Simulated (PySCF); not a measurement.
**One shape, several levels: triplet C3H4O**

We compute a comparison of 6 runs (UHF/STO-3G, U-r2SCAN/cc-pVDZ, U-wB97M-V/cc-pVDZ, U-wB97X/cc-pVDZ, UB3LYP/cc-pVDZ, UM06-2X/cc-pVDZ) of triplet C3H4O. 

Program for the calculation: PySCF 2.14.0.

2 further runs of the same task are left out: 2 set aside as unsound or not needed.

### 1 The molecule

The species is C3H4O (8 atoms), meant as a triplet with charge 0. SMILES of the parent species: `CC=C=O`. The shape is that of a PBE0-D4/def2-TZVP optimisation. That shape belongs to the parent species and isn't relaxed for this state.

Bond lengths: C1–C2 1.502 Å, C2–C3 1.308 Å, C3–O4 1.160 Å, C1–H5 1.093 Å, C1–H6 1.093 Å, C1–H7 1.090 Å, C2–H8 1.084 Å. Angles: C1–C2–C3 123.5°, C2–C3–O4 179.9°, C1–C2–H8 121.0°, C3–C2–H8 115.6°, C2–C1–H5 111.1°, C2–C1–H6 111.1°, C2–C1–H7 111.3°, H5–C1–H6 107.9°, H5–C1–H7 107.7°, H6–C1–H7 107.7°.

### 2 A single-point energy at UHF/STO-3G (run 1)

The input, run.py:

```python
from pyscf import gto

system = gto.M(
    atom='''
C       -0.527260       0.797080      -0.183660
C       -0.086970      -0.563690       0.274760
C        1.122630      -1.027770       0.097370
O        2.196540      -1.437400      -0.061070
H       -1.351730       0.723880      -0.897750
H       -0.866500       1.405090       0.659100
H        0.287360       1.332930      -0.671970
H       -0.774070      -1.230150       0.783200
''',
    max_memory=1860,
    charge=0,
    spin=2,
    basis='sto-3g',
    verbose=3,
)

mf = system.UHF()
mf.conv_tol = 1e-10
mf.kernel()
if not mf.converged:
    mf = mf.newton().run(mf.mo_coeff, mf.mo_occ)

energy = mf.e_tot
print('Final energy', energy)
```

Launch:

```bash
OMP_NUM_THREADS=1 python run.py
```

Output:

```text
WARN: HOMO 0.126411421113443 >= LUMO -0.125441296504854

converged SCF energy = -188.22077617833  <S^2> = 2.1164302  2S+1 = 3.0766411
Final energy -188.22077617833014
```

It took 0.64 s on 1 thread of Arm Neoverse V2, shared host; peak memory 0.12 GiB.

### 3 The energy at U-r2SCAN/cc-pVDZ (run 2)

The input, calc.py:

```python
from pyscf import gto, dft

mol = gto.M(
    atom='''
C     -0.527260     0.797080    -0.183660
C     -0.086970    -0.563690     0.274760
C      1.122630    -1.027770     0.097370
O      2.196540    -1.437400    -0.061070
H     -1.351730     0.723880    -0.897750
H     -0.866500     1.405090     0.659100
H      0.287360     1.332930    -0.671970
H     -0.774070    -1.230150     0.783200
''',
    max_memory=1860,
    basis='cc-pvdz',
    spin=2,
    verbose=3,
    charge=0,
)

mf = dft.UKS(mol)
mf.xc = 'r2scan'
mf.conv_tol = 1e-10
mf.grids.level = 5
mf.kernel()
if not mf.converged:
    mf = mf.newton().run(mf.mo_coeff, mf.mo_occ)

e_final = mf.e_tot
print('E = %.10f Eh' % e_final)
```

Launch:

```bash
OMP_NUM_THREADS=1 python calc.py
```

Output:

```text
WARN: HOMO -0.107830714917197 >= LUMO -0.27109408640501

WARN: HOMO 0.0203056730158808 >= LUMO -0.115304082958124

WARN: HOMO -0.0565825748689903 >= LUMO -0.147720846357034

WARN: HOMO -0.072595525245077 >= LUMO -0.1745105975292

WARN: HOMO -0.0731702536026342 >= LUMO -0.165878449738603

WARN: HOMO -0.0700419418067031 >= LUMO -0.162272499451639

WARN: HOMO -0.0721551424663618 >= LUMO -0.162759316829827

WARN: HOMO -0.0719230622775071 >= LUMO -0.162395973933619

WARN: HOMO -0.0719113932453754 >= LUMO -0.162294603044951

WARN: HOMO -0.071908502968633 >= LUMO -0.162331259062685

WARN: HOMO -0.0719105009402106 >= LUMO -0.162324251253182

WARN: HOMO -0.0719119883470301 >= LUMO -0.162328017119649

WARN: HOMO -0.0719106769312621 >= LUMO -0.162328171022869

WARN: HOMO -0.0719111524158293 >= LUMO -0.162328774968143

WARN: HOMO -0.0719109144622667 >= LUMO -0.162328232473997

converged SCF energy = -191.70137212989  <S^2> = 2.0105891  2S+1 = 3.0070511
E = -191.7013721299 Eh
```

It took 64 s on 1 thread of Arm Neoverse V2, shared host; peak memory 0.47 GiB.

Run 3 isn't shown in full; the table further down has it.

### 4 A single-point energy at U-wB97X/cc-pVDZ (run 4)

The input, job.py:

```python
from pyscf import gto, dft

mol = gto.M(
    atom='''
C     -0.527260     0.797080    -0.183660
C     -0.086970    -0.563690     0.274760
C      1.122630    -1.027770     0.097370
O      2.196540    -1.437400    -0.061070
H     -1.351730     0.723880    -0.897750
H     -0.866500     1.405090     0.659100
H      0.287360     1.332930    -0.671970
H     -0.774070    -1.230150     0.783200
''',
    spin=2,
    max_memory=1860,
    verbose=4,
    basis='cc-pvdz',
)

mf = dft.UKS(mol, xc='wb97x')
mf.conv_tol = 1e-10
mf.grids.level = 5
mf.kernel()
if not mf.converged:
    mf = mf.newton().run(mf.mo_coeff, mf.mo_occ)

e_tot = mf.e_tot
print(f'total energy: {e_tot:.8f} hartree')
```

Launch:

```bash
OMP_NUM_THREADS=1 python job.py
```

Output:

```text
PySCF version 2.14.0

[... 56 lines left out ...]
WARN: HOMO -0.042277494422537 >= LUMO -0.235868132484909
[... 58 lines left out ...]
converged SCF energy = -191.749252818962  <S^2> = 2.0117584  2S+1 = 3.0078287
total energy: -191.74925282 hartree
```

Run time: 35 s. Hardware: 1 thread of Arm Neoverse V2, shared host; peak memory 0.4 GiB.

Run 5 isn't shown in full; the table further down has it.

### 5 A single-point energy at UM06-2X/cc-pVDZ (run 6)

The input, geometry.xyz:

```xyz
8

C     -0.527260     0.797080    -0.183660
C     -0.086970    -0.563690     0.274760
C      1.122630    -1.027770     0.097370
O      2.196540    -1.437400    -0.061070
H     -1.351730     0.723880    -0.897750
H     -0.866500     1.405090     0.659100
H      0.287360     1.332930    -0.671970
H     -0.774070    -1.230150     0.783200
```

The input, input.py:

```python
from pyscf import gto, dft

molecule = gto.M(
    atom='geometry.xyz',
    verbose=3,
    max_memory=1860,
    spin=2,
    basis='cc-pvdz',
)

ks = dft.UKS(molecule)
ks.xc = 'm06-2x'
ks.conv_tol = 1e-10
ks.grids.level = 5
ks.kernel()
if not ks.converged:
    ks = ks.newton().run(ks.mo_coeff, ks.mo_occ)

e_tot = ks.e_tot
print('E = %.10f Eh' % e_tot)
```

Launch:

```bash
OMP_NUM_THREADS=1 python input.py
```

Output:

```text
WARN: HOMO -0.060881757106745 >= LUMO -0.244258821307044

WARN: HOMO -0.0963724971852602 >= LUMO -0.126565227020449

converged SCF energy = -191.716690461579  <S^2> = 2.0101621  2S+1 = 3.0067671
E = -191.7166904616 Eh
```

Wall time 65 s (1 thread of Arm Neoverse V2, shared host); peak memory 0.47 GiB.

### 6 The series

```tsv
run	level	integration grid	nlc grid	energy (Eh)	dipole moment (D)	HOMO energy (eV)	LUMO energy (eV)	wall time
1	UHF/STO-3G	–	–	-188.220776	1.83	-4.38	5.22	0.64 s
2	U-r2SCAN/cc-pVDZ	5	–	-191.701372	2.65	-1.96	–	64 s
3	U-wB97M-V/cc-pVDZ	5	1	-191.718628	2.75	-5.04	-1.52	1.8 min
4	U-wB97X/cc-pVDZ	5	–	-191.749253	2.86	-5.26	-1.46	35 s
5	UB3LYP/cc-pVDZ	5	–	-191.805426	2.61	-2.74	–	28 s
6	UM06-2X/cc-pVDZ	5	–	-191.716690	2.88	-4.11	-2.60	65 s
```

### 7 Outcome

```
                                 quantity          value
                      run 6: total energy  -191.71669 Eh
                     run 6: dipole moment         2.88 D
run 6: HOMO energy (highest over α and β)       -4.11 eV
 run 6: LUMO energy (lowest over α and β)       -2.60 eV
                              run 6: ⟨S²⟩          2.010
```

**Reading.** The dipole moment (its size) runs from 1.83 D (UHF/STO-3G) to 2.88 D (UM06-2X/cc-pVDZ). The two ends differ in method and basis. Totals of different functionals can't be ranked against each other. In run 1 the basis is minimal, so the values are rough. Spin contamination of the reference: run 1 ⟨S²⟩ = 2.12. All runs together took 5 min, the longest 1.8 min.
